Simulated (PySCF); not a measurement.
Species: malondialdehyde, C3H4O2.
Atom-mapped SMILES: `[O:1]=[CH:2][CH2:3][CH:4]=[O:5]` (hydrogens: H6 on C2; H7, H8 on C3; H9 on C4)

Method used: HF/cc-pVDZ geometry optimisation, gas phase (PySCF).

**Question.** List the bond lengths, angles and torsions at this level.

**Answer.** 
| bond | length (Å) | order |
| --- | --- | --- |
| O1=C2, C4=O5 | 1.185 | double |
| C2–C3, C3–C4 | 1.510 | single |
| C2–H6, C4–H9 | 1.101 | single |
| C3–H7, C3–H8 | 1.094 | single |

Bonds in one row agree within 0.01 Å and their mean is given. Orders are formal, as drawn. A selection of angles:
| angle | degrees |
| --- | --- |
| O1–C2–C3 | 122.9 |
| O1–C2–H6 | 121.4 |
| C3–C2–H6 | 115.7 |
| C2–C3–C4 | 113.7 |
| C2–C3–H7 | 109.6 |
| C4–C3–H8 | 107.8 |
| H7–C3–H8 | 106.8 |

Torsions: O1–C2–C3–C4 135° (anticlinal); C2–C3–C4–O5 1° (synperiplanar). The mirror-image conformer, all signs reversed, is as good.

Of the pairs four or more bonds apart, O5···H6 is among the closest relative to their van der Waals radii: 2.68 Å, 99 % of the sum of Bondi's values.

Point group: C1 (no symmetry element, even within 0.4 Å). Whether it is a minimum is left open (no frequencies). One conformer, not necessarily the lowest.

Time: 40 s; peak memory 0.39 GiB. Hardware: one thread of an Arm Neoverse V1, on a shared host. This is the geometry optimisation.
